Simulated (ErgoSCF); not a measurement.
**Si2H4 (SMILES [SiH][SiH3]): levels of theory compared**

Aim: a comparison of 3 runs (UHF/STO-3G, UHF/def2-SVP, UPBE0/def2-SVP) of Si2H4. 

The results are computed with ErgoSCF 3.8.

### Step 1. The structure to begin with

Si2H4 has 6 atoms, charge 0, and is taken as a triplet. SMILES: `[SiH][SiH3]`. Geometry: relaxed at GFN2-xTB.

Bond lengths: Si1–Si2 2.254 Å, Si1–H3 1.473 Å, Si2–H4 1.467 Å, Si2–H5 1.474 Å, Si2–H6 1.474 Å. Angles: Si1–Si2–H4 105.5°, Si1–Si2–H5 115.5°, Si1–Si2–H6 115.4°, Si2–Si1–H3 128.8°, H4–Si2–H5 107.9°, H4–Si2–H6 107.9°, H5–Si2–H6 104.3°.

### Step 2. The energy at UHF/STO-3G (run 1)

job.ego reads:

```
# H4Si2
set_nthreads("env")
molecule_inline
Si 0.60985241 -2.97798161 0.54301280
Si -0.56716350 0.98883699 -0.46423012
H  2.69839663 -3.81312717 2.18406987
H  -2.75244279 0.71066930 -2.14674777
H  1.35100300 2.50451072 -1.79729962
H  -1.33966464 2.58707286 1.68121374
EOF
scf.output_mulliken_pop = 1
spin_polarization = 2
tmpdir = "."
scf.max_number_of_iterations = 120
scf.use_diagonalization = 1
basis = "STO-3G"
run "HF"
```

The basis set STO-3G is read from a file made from the Basis Set Exchange's data (not shown).

Command:

```bash
$ ergo < job.ego
```

Log:

```text
[...]
INSC SCF_general constructor, number of basis functions: 22
[...]
INSC Energy   1 =       -497.28156675042
[...]
INDE E_LUMO =          0.23041995005
[...]
INSC Energy  13 =       -573.43574460905  ( diff     -0.000000000032742 )
[...]
RESC CONVERGED after  13 iterations.
RESC FINAL ENERGY:       -573.43574460905
RESC FINAL <S2> =          2.00559387423
[...]
INSC SCF: dipole_moment_x [atomic units] =      -0.06582412
INSC SCF: dipole_moment_y [atomic units] =      -0.29665558
INSC SCF: dipole_moment_z [atomic units] =      -0.04489611
[...]
```

Wall time 1.4 s (1 thread of Arm Neoverse V2, shared host); peak memory 0.26 GiB.

### Step 3. A single-point energy at UHF/def2-SVP (run 2)

job.ego reads:

```
set_nthreads(1)
molecule_inline
Si 0.60985241 -2.97798161 0.54301280
Si -0.56716350 0.98883699 -0.46423012
H  2.69839663 -3.81312717 2.18406987
H  -2.75244279 0.71066930 -2.14674777
H  1.35100300 2.50451072 -1.79729962
H  -1.33966464 2.58707286 1.68121374
EOF
tmpdir = "."
scf.use_diagonalization = 1
spin_polarization = 2
basis = "def2-SVP"
charge = 0
scf.output_mulliken_pop = 1
scf.max_number_of_iterations = 120
run "HF"
```

The basis set def2-SVP is read from a file made from the Basis Set Exchange's data (not shown).

Command:

```bash
$ ergo < job.ego
```

Log:

```text
[...]
INSC SCF_general constructor, number of basis functions: 56
[...]
INSC Energy   1 =       -257.46858354413
[...]
INDE E_LUMO =          0.03182941867
[...]
INSC Energy  18 =       -579.93195221720  ( diff     -0.000000000002501 )
[...]
RESC CONVERGED after  18 iterations.
RESC FINAL ENERGY:       -579.93195221720
RESC FINAL <S2> =          2.01270424811
[...]
INSC SCF: dipole_moment_x [atomic units] =       0.03500051
INSC SCF: dipole_moment_y [atomic units] =      -0.06156024
INSC SCF: dipole_moment_z [atomic units] =       0.02794593
[...]
```

Run time: 11 s. Hardware: 1 thread of Arm Neoverse V2, shared host; peak memory 0.26 GiB.

### Step 4. A single-point energy at UPBE0/def2-SVP (run 3)

job.ego reads:

```
# H4Si2, PBE0
set_nthreads(1)
charge = 0
tmpdir = "."
spin_polarization = 2
scf.max_number_of_iterations = 120
XC.angint = 41
XC.radint = 1e-11
XC.sparse_mode = 0
scf.use_diagonalization = 1
scf.output_mulliken_pop = 1
basis = "def2-SVP"
molecule_inline Angstrom
Si 0.322720 -1.575880 0.287350
Si -0.300130 0.523270 -0.245660
H  1.427930 -2.017820 1.155760
H  -1.456530 0.376070 -1.136010
H  0.714920 1.325330 -0.951090
H  -0.708920 1.369020 0.889660
EOF
run "PBE0"
```

The basis set def2-SVP is read from a file made from the Basis Set Exchange's data (not shown).

Command:

```bash
$ ergo job.ego
```

Log:

```text
[...]
INDF Weighted mixed functional:
[...]
INSC Energy   1 =       -264.15580160143
[...]
INDE E_LUMO =         -0.11121451424
[...]
INSC Energy  16 =       -580.85291532426  ( diff     -0.000000000000227 )
[...]
RESC CONVERGED after  16 iterations.
RESC FINAL ENERGY:       -580.85291532426
RESC FINAL <S2> =          2.00534823304
[...]
INSC SCF: dipole_moment_x [atomic units] =       0.05534667
INSC SCF: dipole_moment_y [atomic units] =      -0.00053645
INSC SCF: dipole_moment_z [atomic units] =       0.04253176
[...]
```

It took 15 s on 1 thread of Arm Neoverse V2, shared host; peak memory 0.26 GiB.

### Step 5. The series

```tsv
run	level	integration grid	radint	angular grid order	energy (Eh)	dipole moment (D)	⟨S²⟩	wall time
1	UHF/STO-3G	–	–	–	-573.435745	0.78	2.006	1.4 s
2	UHF/def2-SVP	–	–	–	-579.931952	0.19	2.013	11 s
3	UPBE0/def2-SVP	Turbo	1e-11	41	-580.852915	0.18	2.005	15 s
```

### Step 6. Outcome

```
            quantity          value
 run 3: total energy  -580.85292 Eh
run 3: dipole moment         0.18 D
         run 3: ⟨S²⟩          2.005
```

**Reading.** The dipole moment runs from 0.18 D (UPBE0/def2-SVP) to 0.78 D (UHF/STO-3G). The two ends differ in method and basis. In run 1 the basis is minimal, so dipoles, gaps and forces are rough. All runs together took 28 s, the longest 15 s.
